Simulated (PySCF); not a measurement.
# Identify the compound

Molecular formula: C₄H₈N₂. Simulated spectra:

1H NMR (500 MHz, computed): δ 6.09 (t, J = 2.5 Hz, 1H), 3.10 (m, 2H), 2.98 (s, 3H), 2.82 (m, 2H).

13C{1H} NMR (computed): δ 134.1 (CH), 53.2 (CH2), 42.3 (CH3), 37.6 (CH2).

[PySCF: shieldings: GIAO PBE0/pcSseg-1; B3LYP/pcJ-1 coupling constants (spin–dipole term only in couplings to heteroatoms); geometry from GFN2-xTB; isolated molecule; rapidly exchanging positions averaged; one conformer; no relativistic terms]

Shifts are taken against calculated references (same method and geometry level): 1H, 13C vs TMS.

Question: Which of these isomers gave the spectra?
A. C=N/N=C\CC
B. C=NNC1CC1
C. CN1CCC=N1
D. C=NN=C(C)C

Answer: C. 

1. The formula gives 2 degrees of unsaturation (1 ring in the answer).
2. 4 carbon signals for 4 carbons: no two carbons are equivalent.
3. Carbon types of the structure: 1 × CH, 2 × CH2, 1 × CH3, which accounts for all hydrogens.
4. δC 134.1: C=N carbon.
5. δC 53.2: sp3 CH2 bonded to N; deshielded by the electronegative neighbour.
6. δC 37.6: sp3 CH2 in a ring; a saturated carbon with 2 carbon neighbours and no heteroatom attached.
7. δH 3.10: hydrogen on an sp3 CH2 bonded to N; its carbon carries N, hence the downfield position.
8. δH 2.98: hydrogen on a methyl carbon bonded to N; its carbon carries N, which withdraws density.

The others: C=N/N=C\CC would give 5 signals for carbon-bound and other non-exchanging H, not 4; C=NNC1CC1 would give 3 carbon signals, not 4; C=NN=C(C)C has carbons computed at 131.8, 118.9, 27.4, 16.6, with a different DEPT pattern.

Multiplet labels drop couplings under 1 Hz and merge nearly equal ones. Couplings among chemically equivalent protons are left out too, so labels in AA′BB′ or AA′XX′ sets are apparent multiplicities. Unscaled 3J(H,H) at this level run about 10 % above measured values. Shifts are as computed. Against solution values, carbons near 30 ppm lie about +3 ppm off and those near 130 ppm about +5 ppm. Of 1211 compounds with measured shifts, 218 miss one by over three times the rms of a fit or turn the order of signals round; such compounds aren't used in these exercises. Vicinal couplings across rotatable single bonds and in flexible rings belong to the one computed conformer; a conformer average would change them.

Wall time of the runs with 14 atoms in the input: PBE0/pcSseg-1 NMR shielding (4 runs), 12 to 39 s each; B3LYP/pcJ-1 indirect spin-spin coupling, 83 s. They ran on one thread of various AMD EPYC, Arm Neoverse and Intel Xeon processors (where recorded). Each time covers all that its run computed. Some hosts were shared, so the times are rough.
